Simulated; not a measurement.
Gas-phase electronic energies from the program, PBE0-D4/def2-TZVP geometries. CCSD(T)/CBS adds triple-zeta CCSD(T) − MP2 to the extrapolated MP2 energy (def2 sets, frozen cores). This one scheme is used for every species. Functionals use def2-TZVPP. B3LYP here is the variant with VWN-RPA as its local correlation; programs differ in this. One conformer a species, not always the lowest.

Consider the hydrogenolysis of a C–C bond: `CC(N)N` + H₂ → `NCN` + CH₄.

`CC(N)N`:

Z-matrix (Å, degrees):
```
C
C 1 1.521
H 1 1.095 2 111.5
H 1 1.092 2 110.6 3 119.9
H 1 1.093 2 109.8 3 -120.0
N 2 1.450 1 114.9 3 -179.1
N 2 1.450 1 109.0 3 61.9
H 2 1.103 1 108.1 3 -61.1
H 6 1.012 2 110.7 1 60.7
H 6 1.015 2 109.1 1 -58.0
H 7 1.012 2 111.2 1 -57.7
H 7 1.013 2 109.6 1 -177.6
```

H₂:

Z-matrix (Å, degrees):
```
H
H 1 0.746
```

`NCN`:

```xyz
9

N    -0.602    1.062   -0.555
C     0.419    0.081   -0.290
N    -0.042   -1.037    0.525
H    -1.445    0.594   -0.866
H    -0.837    1.574    0.286
H     1.277    0.616    0.141
H     0.753   -0.337   -1.244
H     0.628   -1.797    0.508
H    -0.151   -0.757    1.493
```

CH₄:

Z-matrix (Å, degrees):
```
C
H 1 1.090
H 1 1.090 2 109.5
H 1 1.090 2 109.5 3 -120.0
H 1 1.090 2 109.5 3 120.0
```

CCSD(T)/CBS gives -12.4 kcal/mol.

(1) Another level gave -13.1 kcal/mol. Which?
A. MP2/def2-TZVPP
B. B3LYP/def2-TZVPP
C. PBE0/def2-TZVPP
D. r2SCANh-D4/def2-TZVPP

Largest T1 diagnostic among the species: 0.009.

Results:

(1) D. r2SCANh-D4 -13.1, PBE0 -14.6, B3LYP -16.2, MP2/def2-TZVPP -11.8 kcal/mol.

In def2-TZVPP, CCSD(T) changes the Hartree–Fock value by +5.0 kcal/mol (the triples alone add +1.0 kcal/mol) and MP2 changes it by +5.9 kcal/mol. The D4 term adds +2.2 kcal/mol with B3LYP and +1.2 kcal/mol with PBE0; it sums over pairs of atoms, weighted by their polarisabilities, and B3LYP, whose exchange is more repulsive, gets the larger term. Leaving LDA and LC-ωPBE aside and taking each functional with its dispersion term where it has one, the values, not all of them listed here, spread over 2.9 kcal/mol, from B2PLYP to revPBE-D4. LDA lies +3.3 kcal/mol from PBE without D4.

CCSD(T)/CBS has its own doubt, a few kJ/mol and more with outer-core shells, so smaller differences from it don't rank the levels.

Wall times of runs on species here (2 to 12 atoms): revPBE-D4/def2-TZVPP single point (4 runs), 0.1 to 3.1 s each; PBE0-D4/def2-TZVPP single point (4 runs), 0.05 to 3.9 s each; r2SCANh-D4/def2-TZVPP single point (4 runs), 0.2 to 6 s each; LC-wPBE/def2-TZVPP single point (2 runs), 1.9 to 4.1 s each; CCSD(T)/def2-TZVPP single point (4 runs), 0.1 s to 4.6 min each; PBE0-D4/def2-TZVP vibrational analysis (4 runs), 0.15 s to 3.5 min each. They ran on 2 threads of Arm Neoverse V1 or Intel Xeon Platinum 8259CL (where recorded). Some hosts were shared, and the program was a development build.
